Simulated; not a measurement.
**fcc Sr: transverse phonon frequency at X by level of theory**

No measured value is used here.

```json
[
 {"level (code)": "LDA", "value (cm⁻¹)": "82", "cell (Å³/atom)": "48.60"},
 {"level (code)": "PBEsol", "value (cm⁻¹)": "80", "cell (Å³/atom)": "51.95"},
 {"level (code)": "r²SCAN", "value (cm⁻¹)": "[?]", "cell (Å³/atom)": "56.77"}
]
```

### Question
Fill in the missing entries.

### Answer

- r²SCAN, value (cm⁻¹): 79

Each level is taken at its own relaxed cell. Cutoffs differ between the levels. The program's density-functional and Hartree–Fock values are scalar-relativistic unless marked +SOC, with PAW data made under PBE.
